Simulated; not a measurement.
Species: C4H6, charge 0, singlet. C4H6 (SMILES C1CC1=C).
B3LYP-D3(BJ)/def2-TZVP minimum from the program:
```xyz
10

C     -0.0001    -0.0010     0.3152
C     -0.0109    -0.7656    -0.9306
C      0.0114     0.7712    -0.9260
C     -0.0005    -0.0049     1.6307
H     -0.9288    -1.2554    -1.2350
H      0.8927    -1.2818    -1.2345
H      0.9296     1.2628    -1.2268
H     -0.8919     1.2893    -1.2273
H     -0.0141    -0.9321     2.1913
H      0.0127     0.9188     2.1969
```
Charge 0, spin multiplicity 1.

Atomisation energy term by term, kcal/mol (programs: the program). UHF or UKS for unpaired electrons; spin-orbit terms are left out. Cores are frozen in correlated methods. Rows without X2C or -DK are non-relativistic. CBS(X,Y): correlation extrapolated as X^-3, Hartree-Fock from the larger set. A bracket is a step between two methods taken in the basis named. '+ core + X2C': CCSD(T) terms for core correlation (cc-pwCVTZ) and scalar relativity (cc-pVTZ-DK). For partners of very few electrons the exact lower level stands in for a higher one.

```
term                                                basis  kcal/mol
-----------------------  --------------------------------  --------
Hartree-Fock                                      cc-pVQZ    740.13
CCSD correlation                     CBS(cc-pVTZ,cc-pVQZ)    233.47
(T)                                  CBS(cc-pVTZ,cc-pVQZ)     16.01
CCSDT(Q) - CCSD(T)                                cc-pVDZ      0.53
core correlation                                cc-pwCVTZ      4.72
scalar relativity                         X2C, cc-pVTZ-DK     -0.72
minus zero-point energy  B3LYP-D3(BJ)/def2-TZVP, harmonic    -53.31
sum: D0                                                       940.8
```
